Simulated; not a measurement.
Two structures of CH5FN2O, closed shell, reached by relaxing down either side of one saddle point (PBE0-D4/def2-TZVP). Energies are electronic, without zero-point energy. Program: an electronic-structure code. Basis: def2-TZVPP and def2-QZVPP. Cores are frozen in the correlated methods. Extrapolation: Hartree–Fock as exp(−7.88 √X), correlation as X^−2.97. First:

```xyz
10
angstrom
H 1.2039 -1.0531 0.3254
N 1.0151 -0.1707 -0.1305
C -0.2732 0.2430 -0.0911
N -0.5228 1.5060 -0.5302
O -1.1875 -0.4739 0.3209
H -0.6112 -1.7671 0.9011
F -0.0144 -2.4728 1.1956
H 1.7617 0.4965 -0.1965
H 0.1238 1.9604 -1.1498
H -1.4955 1.7315 -0.6449
```

Second:

```
10
angstrom
H 0.9579 -1.5197 0.6143
N 1.0205 -0.1946 0.0041
C -0.1783 0.2636 -0.0749
N -0.5607 1.4746 -0.5384
O -1.2007 -0.4598 0.3506
H -0.8354 -1.3063 0.7029
F 0.5057 -2.3309 1.0295
H 1.7466 0.4217 -0.3279
H 0.0862 2.0255 -1.0699
H -1.5419 1.6260 -0.6904
```

Question: Which bonds change from the first to the second?

Answer: CH₄N₂O ([NH2][C]([NH2])[O]) + HF → CH₄N₂O ([NH][C]([NH2])[OH]) + HF; bonds formed: H1–F7, O5–H6; bonds broken: H1–N2, H6–F7.

Question: Give the saddle point's structure and its height above each. (To be estimated.)

Answer: By the calculation: 15.04 kcal/mol above the first and 2.56 kcal/mol above the second (CCSD(T) at an estimated basis limit (MP2 extrapolated from triple and quadruple zeta, plus CCSD(T) − MP2 in triple zeta)).
```tsv
atom	x (Å)	y (Å)	z (Å)
H1	0.9566	-1.3391	0.5357
N2	1.0155	-0.2179	0.0112
C3	-0.1994	0.2347	-0.0688
N4	-0.5589	1.4383	-0.5498
O5	-1.1861	-0.5003	0.3623
H6	-0.7503	-1.3629	0.7186
F7	0.3876	-2.2440	1.0100
H8	1.7734	0.3623	-0.3050
H9	0.1002	2.0072	-1.0457
H10	-1.5387	1.6218	-0.6685
```

No T1 diagnostic of these runs exceeds 0.014.

Labels in which every atom is bracketed show which atoms are joined, not bond orders.

For scale, one of the runs: CCSD(T)/def2-TZVPP, 225 basis functions (an equivalent command: `dft run in.yaml --threads 4`). Time: 2.2 min of wall clock on 4 CPU threads; the host was shared. Peak host memory: 4.1 GiB.
